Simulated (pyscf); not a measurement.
A first-order saddle from PySCF, ωB97X-D3(BJ)/def2-SVP:

```xyz
9

As     0.1187     2.2895    -0.2948
Ga     0.4229     0.1897    -1.0604
H      0.8709     1.8923     0.9720
H      0.1970    -0.9565    -2.0793
Si    -0.9206    -0.1275     1.2219
H      0.5201    -0.5902     0.5151
H     -1.8838    -0.8306     0.3284
H     -0.5180    -1.0297     2.3496
H     -1.5844     1.0276     1.8772
```
Charge 0, spin multiplicity 1.

Surface: singlet, charge 0. Lowest wavenumbers (cm⁻¹): 363i, 134, 195, 300, 348.

### Question
What reaction is this the transition state of?

### Answer
HGa=AsH + SiH₄ ⇌ H₃Si–AsH–GaH₂, an addition across a multiple bond or ene-type step read from left to right: H–Si broken and As–Si, Ga–H formed. At ωB97M-D3(BJ)/def2-TZVP it lies +0.56 eV from the left side and +1.85 eV from the right (each side as separated species at their lowest minima found). On the reactant side the descent ends in a complex, 0.22 eV under the separated species and 0.59 eV under the saddle at ωB97X-D3(BJ)/def2-TZVP. At the saddle there is also a short Ga–Si contact. At ωB97X-D3(BJ) the barrier from the zero used here is 0.38 eV. The lowest minimum found for H₃Si–AsH–GaH₂ has a short Ga–Si contact too. HGa=AsH lies 0.53 eV over its isomer Ga–AsH₂ [singlet], and others may lie lower still (electronic energy, ωB97M-D3(BJ)). One saddle was located; it need not be the lowest between these sides. Elements up to Kr have no core potential and no relativistic terms here.
